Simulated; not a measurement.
A run for the program: R-BHLYP/def2-TZVPP on C2H2 (SMILES C#C), 2S+1 = 1, a spin state set in the input, which need not be the lowest.

Input:
```yaml
crystal:
  periodic: [false, false, false]
  atoms:
    - {symbol: C, position_ang: [-0.00000000, -0.00000000, -0.59839536]}
    - {symbol: C, position_ang: [0.00000000, 0.00000000, 0.59839536]}
    - {symbol: H, position_ang: [-0.00000000, -0.00000000, -1.66106504]}
    - {symbol: H, position_ang: [0.00000000, 0.00000000, 1.66106504]}
basis:
  gaussian:
    orbitals: def2-TZVPP
hamiltonian:
  xc: {name: BHLYP}
```

The head of its log:

```
Functional definition: BHLYP
[...]
integrals: 0.01 GiB planned
560 factors; their error is unknown
mean field: 0.18 GiB planned
mean field evaluation 1: about -2100.8769 eV, gradient 3.5e1 eV
mean field evaluation 2: about -2102.2266 eV, gradient 2.5e1 eV
```

Predict the final total energy.

-77.3109 hartree.
